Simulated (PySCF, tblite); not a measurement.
# CH₂O₂: changes of charge, part 2 of 3

tblite 0.8.0 and PySCF 2.14.0. Atoms count from 0.

### Step 14. Single point (CH₂O₂): wB97X-D3(BJ)/ma-def2-TZVP in acetonitrile

Geometry: PBE0-D3(BJ)/def2-SVP.

The job: settings as JSON, then the geometry in Å.

```
{"job": {"kind": "sp", "xc": "wB97X", "basis": "ma-def2-TZVP", "d3": "d3bj", "grid": 2, "solvent": "acetonitrile"}, "charge": 0, "multiplicity": 1}
O     -0.691524     1.141339     0.009501
C     -0.410855    -0.021032    -0.009581
O      0.828073    -0.509771    -0.012286
H     -1.143506    -0.855245    -0.027594
H      1.433291     0.250159     0.004598
```

Log:

```text
final grid: 44368 points
cycle   1  E = -189.8946578942  dE = -9.436e-04  |g| = 3.127e-02  |ddm| = 1.435e-01
cycle   2  E = -189.8946718117  dE = -1.392e-05  |g| = 3.574e-02  |ddm| = 4.057e-02
cycle   3  E = -189.8948811746  dE = -2.094e-04  |g| = 4.144e-03  |ddm| = 1.755e-02
cycle   4  E = -189.8948888324  dE = -7.658e-06  |g| = 2.209e-03  |ddm| = 9.505e-03
cycle   5  E = -189.8948900695  dE = -1.237e-06  |g| = 5.566e-04  |ddm| = 2.621e-03
cycle   6  E = -189.8948901713  dE = -1.018e-07  |g| = 1.106e-04  |ddm| = 6.910e-04
cycle   7  E = -189.8948901817  dE = -1.040e-08  |g| = 1.954e-05  |ddm| = 3.916e-04
cycle   8  E = -189.8948901821  dE = -3.474e-10  |g| = 5.278e-06  |ddm| = 6.727e-05
converged SCF energy = -189.8948901821
```

Wall time 1.5 s (1 thread of Arm Neoverse V1, shared host).

### Step 15. Single point (CH2O2+ (doublet), [O+]=CO): wB97X-D3(BJ)/ma-def2-TZVP in acetonitrile

Geometry: PBE0-D3(BJ)/def2-SVP.

The job: settings as JSON, then the geometry in Å.

```
{"job": {"kind": "sp", "xc": "wB97X", "basis": "ma-def2-TZVP", "d3": "d3bj", "grid": 2, "solvent": "acetonitrile"}, "charge": 1, "multiplicity": 2}
O     -0.774220     1.111718    -0.002526
C     -0.369103    -0.067236    -0.020951
O      0.833166    -0.448687    -0.011669
H     -1.175393    -0.840703    -0.049458
H      1.518110     0.256182     0.014795
```

Log:

```text
final grid: 44368 points
cycle   1  E = -189.5889081164  dE = -7.841e-04  |g| = 1.463e-02  |ddm| = 8.219e-02
cycle   2  E = -189.5889652626  dE = -5.715e-05  |g| = 1.228e-02  |ddm| = 1.911e-02
cycle   3  E = -189.5890179092  dE = -5.265e-05  |g| = 2.080e-03  |ddm| = 6.261e-03
cycle   4  E = -189.5890232714  dE = -5.362e-06  |g| = 7.115e-04  |ddm| = 3.393e-03
cycle   5  E = -189.5890248315  dE = -1.560e-06  |g| = 4.119e-04  |ddm| = 1.432e-03
cycle   6  E = -189.5890256453  dE = -8.137e-07  |g| = 1.982e-04  |ddm| = 1.289e-03
cycle   7  E = -189.5890257803  dE = -1.350e-07  |g| = 9.902e-05  |ddm| = 5.948e-04
cycle   8  E = -189.5890257928  dE = -1.251e-08  |g| = 4.207e-05  |ddm| = 1.522e-04
cycle   9  E = -189.5890257954  dE = -2.656e-09  |g| = 1.206e-05  |ddm| = 7.463e-05
converged SCF energy = -189.5890257954
```

It took 2.7 s on 1 thread of Arm Neoverse V1, shared host.

### Step 16. Changes of charge: wB97X-D3(BJ)/ma-def2-TZVP

This step combines the energies above: geometries from PBE0-D3(BJ)/def2-SVP, zero-point and thermal terms from PBE0-D3(BJ)/def2-SVP.

The job: settings as JSON, then the geometry in Å.

```
{"job": {"kind": "rx", "dirs": [1], "geom": {"xc": "PBE0", "basis": "def2-SVP", "d3": "d3bj", "grid": 1}, "hess": 1, "level": {"xc": "wB97X", "basis": "ma-def2-TZVP", "d3": "d3bj", "solvents": ["acetonitrile"]}}, "charge": 0, "multiplicity": 1}
O     -0.691524     1.141339     0.009501
C     -0.410855    -0.021032    -0.009581
O      0.828073    -0.509771    -0.012286
H     -1.143506    -0.855245    -0.027594
H      1.433291     0.250159     0.004598
```

Output (the driver's rows laid out field by field):

```text
ionisation and electron attachment, wB97X-D3(BJ)/ma-def2-TZVP // PBE0-D3(BJ)/def2-SVP

row 1
  change                  oxidation
  charge                  1
  multiplicity            2
  vertical_ev             11.5027
  vertical_s2             0.756
  formula                 CH2O2
  smiles                  [O+]=CO
  kept                    yes
  pieces                  1
  point_group             Cs
  adiabatic_electronic_ev 11.2563
  adiabatic_ev            11.2054
  free_energy_ev          11.1864
  s2                      0.755
  bonds_moved             1 2 1.332 1.261; 0 1 1.196 1.247; 2 4 0.972 0.983; 1 3 1.11 1.118
  spin_on                 0 O 0.948
  charge_moved            0 O 0.505; 2 O 0.193; 3 H 0.157
  vertical_back_ev        10.9299
  relaxation_parent_ev    0.3264
  relaxation_ion_ev       0.2464
  reorganisation_ev       0.5728
  solution                solvent acetonitrile, absolute_potential_v 8.253, solvation_parent_kj -27.64, solvation_ion_kj -310.66
```

Wall time 50 s (1 thread of Arm Neoverse V1, shared host).

Energy taken up on oxidation, or given off on reduction (eV; adiabatic with zero-point energy):

| change | product | vertical | adiabatic | free energy | reorganisation | ⟨S²⟩ |
| --- | --- | --- | --- | --- | --- | --- |
| oxidation (multiplicity 2) | [O+]=CO | 11.50 | 11.21 | 11.19 | 0.57 | 0.76 |

On oxidation to multiplicity 2 charge changes most on O0 (+0.51 e), O2 (+0.19 e), H3 (+0.16 e); the spin sits on O0 (0.95); the bond C1–O2 goes from 1.332 to 1.261 Å; the absolute potential is 8.25 V in acetonitrile.

### Step 17. Single point (CH2O2): wB97X-D3(BJ)/def2-TZVPP

Geometry: PBE0-D3(BJ)/def2-SVP.

The job: settings as JSON, then the geometry in Å.

```
{"job": {"kind": "sp", "xc": "wB97X", "basis": "def2-TZVPP", "d3": "d3bj", "grid": 2}, "charge": 0, "multiplicity": 1}
O     -0.691524     1.141339     0.009501
C     -0.410855    -0.021032    -0.009581
O      0.828073    -0.509771    -0.012286
H     -1.143506    -0.855245    -0.027594
H      1.433291     0.250159     0.004598
```

Log:

```text
coarse grid: 4504 points
cycle   1  E = -189.7269182011  dE =  5.343e-01  |g| = 9.051e-01  |ddm| = 1.675e+00
cycle   2  E = -189.6607571140  dE =  6.616e-02  |g| = 1.163e+00  |ddm| = 9.623e-01
cycle   3  E = -189.8807742282  dE = -2.200e-01  |g| = 1.184e-01  |ddm| = 5.490e-01
cycle   4  E = -189.8827220654  dE = -1.948e-03  |g| = 5.413e-02  |ddm| = 6.856e-02
cycle   5  E = -189.8832211916  dE = -4.991e-04  |g| = 7.425e-03  |ddm| = 2.852e-02
cycle   6  E = -189.8832402083  dE = -1.902e-05  |g| = 1.802e-03  |ddm| = 8.646e-03
cycle   7  E = -189.8832423059  dE = -2.098e-06  |g| = 4.528e-04  |ddm| = 3.504e-03
final grid: 44368 points
cycle   8  E = -189.8848636898  dE = -2.539e-05  |g| = 4.661e-03  |ddm| = 2.708e-02
cycle   9  E = -189.8848627701  dE =  9.197e-07  |g| = 5.176e-03  |ddm| = 4.074e-03
cycle  10  E = -189.8848668769  dE = -4.107e-06  |g| = 4.953e-04  |ddm| = 2.298e-03
cycle  11  E = -189.8848669102  dE = -3.332e-08  |g| = 3.139e-04  |ddm| = 3.290e-04
cycle  12  E = -189.8848669272  dE = -1.699e-08  |g| = 3.148e-05  |ddm| = 1.726e-04
cycle  13  E = -189.8848669278  dE = -6.302e-10  |g| = 1.257e-05  |ddm| = 5.698e-05
converged SCF energy = -189.8848669278
```

Wall time 1.5 s (1 thread of Arm Neoverse V1, shared host).

### Step 18. Single point (CH2O2+ (doublet)): wB97X-D3(BJ)/def2-TZVPP

Geometry: PBE0-D3(BJ)/def2-SVP, that of another charge or spin state.

The job: settings as JSON, then the geometry in Å.

```
{"job": {"kind": "sp", "xc": "wB97X", "basis": "def2-TZVPP", "d3": "d3bj", "grid": 2}, "charge": 1, "multiplicity": 2}
O     -0.691524     1.141339     0.009501
C     -0.410855    -0.021032    -0.009581
O      0.828073    -0.509771    -0.012286
H     -1.143506    -0.855245    -0.027594
H      1.433291     0.250159     0.004598
```

Log:

```text
final grid: 44368 points
cycle   1  E = -189.3800024015  dE = -3.701e-03  |g| = 5.014e-01  |ddm| = 4.492e-01
cycle   2  E = -189.3239743953  dE =  5.603e-02  |g| = 6.282e-01  |ddm| = 4.466e-01
cycle   3  E = -189.4615520628  dE = -1.376e-01  |g| = 5.329e-02  |ddm| = 2.690e-01
cycle   4  E = -189.4628261569  dE = -1.274e-03  |g| = 2.241e-02  |ddm| = 3.163e-02
cycle   5  E = -189.4631999473  dE = -3.738e-04  |g| = 1.085e-02  |ddm| = 1.783e-02
cycle   6  E = -189.4633277615  dE = -1.278e-04  |g| = 3.947e-03  |ddm| = 9.349e-03
cycle   7  E = -189.4633757716  dE = -4.801e-05  |g| = 9.220e-04  |ddm| = 9.672e-03
cycle   8  E = -189.4633777154  dE = -1.944e-06  |g| = 3.323e-04  |ddm| = 1.929e-03
cycle   9  E = -189.4633779717  dE = -2.564e-07  |g| = 1.247e-04  |ddm| = 6.813e-04
cycle  10  E = -189.4633780285  dE = -5.675e-08  |g| = 5.531e-05  |ddm| = 3.277e-04
cycle  11  E = -189.4633780395  dE = -1.098e-08  |g| = 2.353e-05  |ddm| = 1.423e-04
cycle  12  E = -189.4633780411  dE = -1.672e-09  |g| = 1.166e-05  |ddm| = 5.786e-05
converged SCF energy = -189.4633780411
```

It took 3.4 s on 1 thread of Arm Neoverse V1, shared host.

### Step 19. Single point (CH₂O₂): wB97X-D3(BJ)/def2-TZVPP

Geometry: PBE0-D3(BJ)/def2-SVP, that of another charge or spin state.

The job: settings as JSON, then the geometry in Å.

```
{"job": {"kind": "sp", "xc": "wB97X", "basis": "def2-TZVPP", "d3": "d3bj", "grid": 2}, "charge": 0, "multiplicity": 1}
O     -0.774220     1.111718    -0.002526
C     -0.369103    -0.067236    -0.020951
O      0.833166    -0.448687    -0.011669
H     -1.175393    -0.840703    -0.049458
H      1.518110     0.256182     0.014795
```

Log:

```text
coarse grid: 4504 points
cycle   1  E = -189.7014387851  dE =  5.608e-01  |g| = 9.306e-01  |ddm| = 1.665e+00
cycle   2  E = -189.5877298585  dE =  1.137e-01  |g| = 1.288e+00  |ddm| = 1.178e+00
cycle   3  E = -189.8678873430  dE = -2.802e-01  |g| = 1.432e-01  |ddm| = 7.297e-01
cycle   4  E = -189.8708627462  dE = -2.975e-03  |g| = 5.640e-02  |ddm| = 7.969e-02
cycle   5  E = -189.8714033476  dE = -5.406e-04  |g| = 8.029e-03  |ddm| = 3.237e-02
cycle   6  E = -189.8714249241  dE = -2.158e-05  |g| = 2.086e-03  |ddm| = 1.028e-02
cycle   7  E = -189.8714276660  dE = -2.742e-06  |g| = 5.547e-04  |ddm| = 4.726e-03
final grid: 44368 points
cycle   8  E = -189.8726083789  dE = -2.242e-05  |g| = 4.268e-03  |ddm| = 2.346e-02
cycle   9  E = -189.8726073492  dE =  1.030e-06  |g| = 4.878e-03  |ddm| = 3.932e-03
cycle  10  E = -189.8726110620  dE = -3.713e-06  |g| = 5.678e-04  |ddm| = 2.397e-03
cycle  11  E = -189.8726111107  dE = -4.865e-08  |g| = 2.922e-04  |ddm| = 3.448e-04
cycle  12  E = -189.8726111258  dE = -1.518e-08  |g| = 2.757e-05  |ddm| = 1.746e-04
cycle  13  E = -189.8726111264  dE = -5.814e-10  |g| = 1.001e-05  |ddm| = 6.506e-05
converged SCF energy = -189.8726111264
```

Wall time 1.5 s (1 thread of Arm Neoverse V1, shared host).

### Step 20. Single point (CH₂O₂+ (doublet), [O+]=CO): wB97X-D3(BJ)/def2-TZVPP

Geometry: PBE0-D3(BJ)/def2-SVP.

The job: settings as JSON, then the geometry in Å.

```
{"job": {"kind": "sp", "xc": "wB97X", "basis": "def2-TZVPP", "d3": "d3bj", "grid": 2}, "charge": 1, "multiplicity": 2}
O     -0.774220     1.111718    -0.002526
C     -0.369103    -0.067236    -0.020951
O      0.833166    -0.448687    -0.011669
H     -1.175393    -0.840703    -0.049458
H      1.518110     0.256182     0.014795
```

Log:

```text
final grid: 44368 points
cycle   1  E = -189.3726280271  dE = -2.486e-03  |g| = 5.485e-01  |ddm| = 5.045e-01
cycle   2  E = -189.3103872192  dE =  6.224e-02  |g| = 6.733e-01  |ddm| = 4.925e-01
cycle   3  E = -189.4706091511  dE = -1.602e-01  |g| = 5.244e-02  |ddm| = 2.971e-01
cycle   4  E = -189.4719296946  dE = -1.321e-03  |g| = 1.966e-02  |ddm| = 3.211e-02
cycle   5  E = -189.4722489292  dE = -3.192e-04  |g| = 9.717e-03  |ddm| = 1.678e-02
cycle   6  E = -189.4723301727  dE = -8.124e-05  |g| = 3.295e-03  |ddm| = 6.925e-03
cycle   7  E = -189.4723585163  dE = -2.834e-05  |g| = 7.461e-04  |ddm| = 6.919e-03
cycle   8  E = -189.4723595430  dE = -1.027e-06  |g| = 2.810e-04  |ddm| = 1.262e-03
cycle   9  E = -189.4723597418  dE = -1.989e-07  |g| = 1.224e-04  |ddm| = 5.342e-04
cycle  10  E = -189.4723597972  dE = -5.535e-08  |g| = 4.453e-05  |ddm| = 3.401e-04
cycle  11  E = -189.4723598035  dE = -6.348e-09  |g| = 1.610e-05  |ddm| = 1.161e-04
converged SCF energy = -189.4723598035
```

It took 3.1 s on 1 thread of Arm Neoverse V1, shared host.

### Step 21. Single point (CH2O2): wB97X-D3(BJ)/def2-TZVPP in acetonitrile

Geometry: PBE0-D3(BJ)/def2-SVP.

The job: settings as JSON, then the geometry in Å.

```
{"job": {"kind": "sp", "xc": "wB97X", "basis": "def2-TZVPP", "d3": "d3bj", "grid": 2, "solvent": "acetonitrile"}, "charge": 0, "multiplicity": 1}
O     -0.691524     1.141339     0.009501
C     -0.410855    -0.021032    -0.009581
O      0.828073    -0.509771    -0.012286
H     -1.143506    -0.855245    -0.027594
H      1.433291     0.250159     0.004598
```

Log:

```text
final grid: 44368 points
cycle   1  E = -189.8948630245  dE = -9.227e-04  |g| = 3.135e-02  |ddm| = 9.529e-02
cycle   2  E = -189.8948722768  dE = -9.252e-06  |g| = 3.553e-02  |ddm| = 3.660e-02
cycle   3  E = -189.8950786052  dE = -2.063e-04  |g| = 4.125e-03  |ddm| = 1.677e-02
cycle   4  E = -189.8950853043  dE = -6.699e-06  |g| = 2.145e-03  |ddm| = 8.351e-03
cycle   5  E = -189.8950863939  dE = -1.090e-06  |g| = 5.320e-04  |ddm| = 2.430e-03
cycle   6  E = -189.8950864782  dE = -8.436e-08  |g| = 1.073e-04  |ddm| = 6.435e-04
cycle   7  E = -189.8950864866  dE = -8.368e-09  |g| = 1.835e-05  |ddm| = 2.625e-04
converged SCF energy = -189.8950864866
```

Run time: 1.4 s. Hardware: 1 thread of Arm Neoverse V1, shared host.

### Step 22. Single point (CH2O2+ (doublet), [O+]=CO): wB97X-D3(BJ)/def2-TZVPP in acetonitrile

Geometry: PBE0-D3(BJ)/def2-SVP.

The job: settings as JSON, then the geometry in Å.

```
{"job": {"kind": "sp", "xc": "wB97X", "basis": "def2-TZVPP", "d3": "d3bj", "grid": 2, "solvent": "acetonitrile"}, "charge": 1, "multiplicity": 2}
O     -0.774220     1.111718    -0.002526
C     -0.369103    -0.067236    -0.020951
O      0.833166    -0.448687    -0.011669
H     -1.175393    -0.840703    -0.049458
H      1.518110     0.256182     0.014795
```

Log:

```text
final grid: 44368 points
cycle   1  E = -189.5902962425  dE = -7.554e-04  |g| = 1.485e-02  |ddm| = 6.616e-02
cycle   2  E = -189.5903488287  dE = -5.259e-05  |g| = 1.248e-02  |ddm| = 1.579e-02
cycle   3  E = -189.5904027740  dE = -5.395e-05  |g| = 2.058e-03  |ddm| = 6.078e-03
cycle   4  E = -189.5904078306  dE = -5.057e-06  |g| = 6.994e-04  |ddm| = 3.221e-03
cycle   5  E = -189.5904093467  dE = -1.516e-06  |g| = 4.062e-04  |ddm| = 1.440e-03
cycle   6  E = -189.5904101418  dE = -7.951e-07  |g| = 2.007e-04  |ddm| = 1.285e-03
cycle   7  E = -189.5904102670  dE = -1.252e-07  |g| = 1.055e-04  |ddm| = 5.531e-04
cycle   8  E = -189.5904102814  dE = -1.448e-08  |g| = 3.935e-05  |ddm| = 1.623e-04
cycle   9  E = -189.5904102841  dE = -2.666e-09  |g| = 1.196e-05  |ddm| = 7.254e-05
converged SCF energy = -189.5904102841
```

Run time: 2.8 s. Hardware: 1 thread of Arm Neoverse V1, shared host.

### Step 23. Changes of charge: wB97X-D3(BJ)/def2-TZVPP

This step combines the energies above: geometries from PBE0-D3(BJ)/def2-SVP, zero-point and thermal terms from PBE0-D3(BJ)/def2-SVP.

The job: settings as JSON, then the geometry in Å.

```
{"job": {"kind": "rx", "dirs": [1], "geom": {"xc": "PBE0", "basis": "def2-SVP", "d3": "d3bj", "grid": 1}, "hess": 1, "level": {"xc": "wB97X", "basis": "def2-TZVPP", "d3": "d3bj", "solvents": ["acetonitrile"]}}, "charge": 0, "multiplicity": 1}
O     -0.691524     1.141339     0.009501
C     -0.410855    -0.021032    -0.009581
O      0.828073    -0.509771    -0.012286
H     -1.143506    -0.855245    -0.027594
H      1.433291     0.250159     0.004598
```

Output (the driver's rows laid out field by field):

```text
ionisation and electron attachment, wB97X-D3(BJ)/def2-TZVPP // PBE0-D3(BJ)/def2-SVP

row 1
  change                  oxidation
  charge                  1
  multiplicity            2
  vertical_ev             11.4693
  vertical_s2             0.756
  formula                 CH2O2
  smiles                  [O+]=CO
  kept                    yes
  pieces                  1
  point_group             Cs
  adiabatic_electronic_ev 11.2249
  adiabatic_ev            11.1739
  free_energy_ev          11.1549
  s2                      0.755
  bonds_moved             1 2 1.332 1.261; 0 1 1.196 1.247; 2 4 0.972 0.983; 1 3 1.11 1.118
  spin_on                 0 O 0.948
  charge_moved            0 O 0.503; 2 O 0.192; 3 H 0.158
  vertical_back_ev        10.8914
  relaxation_parent_ev    0.3335
  relaxation_ion_ev       0.2444
  reorganisation_ev       0.5779
  solution                solvent acetonitrile, absolute_potential_v 8.2207, solvation_parent_kj -26.83, solvation_ion_kj -309.94
```

Wall time 14 s (1 thread of Arm Neoverse V1, shared host).

Energy taken up on oxidation, or given off on reduction (eV; adiabatic with zero-point energy):

| change | product | vertical | adiabatic | free energy | reorganisation | ⟨S²⟩ |
| --- | --- | --- | --- | --- | --- | --- |
| oxidation (multiplicity 2) | [O+]=CO | 11.47 | 11.17 | 11.15 | 0.58 | 0.76 |

On oxidation to multiplicity 2 charge changes most on O0 (+0.50 e), O2 (+0.19 e), H3 (+0.16 e); the spin sits on O0 (0.95); the bond C1–O2 goes from 1.332 to 1.261 Å; the absolute potential is 8.22 V in acetonitrile.

### Step 24. Single point (CH2O2): BLYP-D3(BJ)/ma-def2-TZVP

Geometry: PBE0-D3(BJ)/def2-SVP.

The job: settings as JSON, then the geometry in Å.

```
{"job": {"kind": "sp", "xc": "BLYP", "basis": "ma-def2-TZVP", "d3": "d3bj", "grid": 3}, "charge": 0, "multiplicity": 1}
O     -0.691524     1.141339     0.009501
C     -0.410855    -0.021032    -0.009581
O      0.828073    -0.509771    -0.012286
H     -1.143506    -0.855245    -0.027594
H      1.433291     0.250159     0.004598
```

Log:

```text
coarse grid: 4504 points
cycle   1  E = -189.6314151934  dE =  5.551e-01  |g| = 1.053e+00  |ddm| = 1.669e+00
cycle   2  E = -188.4616527597  dE =  1.170e+00  |g| = 2.560e+00  |ddm| = 3.234e+00
cycle   3  E = -189.7464334695  dE = -1.285e+00  |g| = 6.333e-01  |ddm| = 2.948e+00
cycle   4  E = -189.8176659512  dE = -7.123e-02  |g| = 1.865e-01  |ddm| = 4.309e-01
cycle   5  E = -189.8232382794  dE = -5.572e-03  |g| = 3.583e-02  |ddm| = 8.666e-02
cycle   6  E = -189.8235038054  dE = -2.655e-04  |g| = 1.238e-02  |ddm| = 3.056e-02
cycle   7  E = -189.8235401413  dE = -3.634e-05  |g| = 1.883e-03  |ddm| = 1.081e-02
cycle   8  E = -189.8235408070  dE = -6.657e-07  |g| = 5.123e-04  |ddm| = 1.647e-03
final grid: 61904 points
cycle   9  E = -189.8215819553  dE = -3.643e-05  |g| = 4.402e-03  |ddm| = 3.548e-02
cycle  10  E = -189.8215684028  dE =  1.355e-05  |g| = 9.579e-03  |ddm| = 6.327e-03
cycle  11  E = -189.8215844394  dE = -1.604e-05  |g| = 2.313e-03  |ddm| = 5.677e-03
cycle  12  E = -189.8215854264  dE = -9.870e-07  |g| = 6.284e-04  |ddm| = 1.681e-03
cycle  13  E = -189.8215854843  dE = -5.793e-08  |g| = 2.219e-04  |ddm| = 3.557e-04
cycle  14  E = -189.8215854935  dE = -9.173e-09  |g| = 2.115e-05  |ddm| = 1.338e-04
converged SCF energy = -189.8215854935
```

Wall time 3.3 s (1 thread of Arm Neoverse V1, shared host).

### Step 25. Single point (CH2O2+ (doublet)): BLYP-D3(BJ)/ma-def2-TZVP

Geometry: PBE0-D3(BJ)/def2-SVP, that of another charge or spin state.

The job: settings as JSON, then the geometry in Å.

```
{"job": {"kind": "sp", "xc": "BLYP", "basis": "ma-def2-TZVP", "d3": "d3bj", "grid": 3}, "charge": 1, "multiplicity": 2}
O     -0.691524     1.141339     0.009501
C     -0.410855    -0.021032    -0.009581
O      0.828073    -0.509771    -0.012286
H     -1.143506    -0.855245    -0.027594
H      1.433291     0.250159     0.004598
```

Log:

```text
final grid: 61904 points
cycle   1  E = -188.5380747405  dE =  7.779e-01  |g| = 1.417e+00  |ddm| = 9.798e-01
cycle   2  E = -179.0832988542  dE =  9.455e+00  |g| = 3.529e+00  |ddm| = 3.631e+00
cycle   3  E = -189.3544180115  dE = -1.027e+01  |g| = 3.825e-01  |ddm| = 3.456e+00
cycle   4  E = -189.3790472421  dE = -2.463e-02  |g| = 2.691e-01  |ddm| = 2.477e-01
cycle   5  E = -189.3997633338  dE = -2.072e-02  |g| = 1.438e-01  |ddm| = 1.411e-01
cycle   6  E = -189.4075734679  dE = -7.810e-03  |g| = 5.952e-02  |ddm| = 8.708e-02
cycle   7  E = -189.4086379721  dE = -1.065e-03  |g| = 1.932e-02  |ddm| = 4.092e-02
cycle   8  E = -189.4088198988  dE = -1.819e-04  |g| = 2.190e-03  |ddm| = 1.447e-02
cycle   9  E = -189.4088220886  dE = -2.190e-06  |g| = 5.790e-04  |ddm| = 1.651e-03
cycle  10  E = -189.4088222644  dE = -1.757e-07  |g| = 2.242e-04  |ddm| = 6.222e-04
cycle  11  E = -189.4088222863  dE = -2.192e-08  |g| = 3.612e-05  |ddm| = 1.437e-04
cycle  12  E = -189.4088222869  dE = -5.560e-10  |g| = 1.622e-05  |ddm| = 3.131e-05
converged SCF energy = -189.4088222869
```

Run time: 5.1 s. Hardware: 1 thread of Arm Neoverse V1, shared host.

### Step 26. Single point (CH₂O₂): BLYP-D3(BJ)/ma-def2-TZVP

Geometry: PBE0-D3(BJ)/def2-SVP, that of another charge or spin state.

The job: settings as JSON, then the geometry in Å.

```
{"job": {"kind": "sp", "xc": "BLYP", "basis": "ma-def2-TZVP", "d3": "d3bj", "grid": 3}, "charge": 0, "multiplicity": 1}
O     -0.774220     1.111718    -0.002526
C     -0.369103    -0.067236    -0.020951
O      0.833166    -0.448687    -0.011669
H     -1.175393    -0.840703    -0.049458
H      1.518110     0.256182     0.014795
```

Log:

```text
coarse grid: 4504 points
cycle   1  E = -189.6070822530  dE =  5.825e-01  |g| = 1.073e+00  |ddm| = 1.662e+00
cycle   2  E = -187.6088654490  dE =  1.998e+00  |g| = 2.942e+00  |ddm| = 7.148e+00
cycle   3  E = -189.6498053500  dE = -2.041e+00  |g| = 9.132e-01  |ddm| = 7.009e+00
cycle   4  E = -189.8079775021  dE = -1.582e-01  |g| = 1.705e-01  |ddm| = 5.567e-01
cycle   5  E = -189.8127403262  dE = -4.763e-03  |g| = 2.719e-02  |ddm| = 1.243e-01
cycle   6  E = -189.8129068181  dE = -1.665e-04  |g| = 6.076e-03  |ddm| = 2.801e-02
cycle   7  E = -189.8129136022  dE = -6.784e-06  |g| = 3.339e-03  |ddm| = 7.993e-03
cycle   8  E = -189.8129160453  dE = -2.443e-06  |g| = 6.005e-04  |ddm| = 2.408e-03
final grid: 61904 points
cycle   9  E = -189.8105319487  dE = -3.143e-05  |g| = 3.284e-03  |ddm| = 2.427e-02
cycle  10  E = -189.8105254517  dE =  6.497e-06  |g| = 6.621e-03  |ddm| = 4.594e-03
cycle  11  E = -189.8105329265  dE = -7.475e-06  |g| = 2.280e-03  |ddm| = 4.516e-03
cycle  12  E = -189.8105338973  dE = -9.708e-07  |g| = 5.013e-04  |ddm| = 1.728e-03
cycle  13  E = -189.8105339346  dE = -3.732e-08  |g| = 1.992e-04  |ddm| = 2.705e-04
cycle  14  E = -189.8105339416  dE = -6.959e-09  |g| = 1.950e-05  |ddm| = 1.155e-04
converged SCF energy = -189.8105339416
```

Wall time 3.4 s (1 thread of Arm Neoverse V1, shared host).

[end of part 2 of 3]
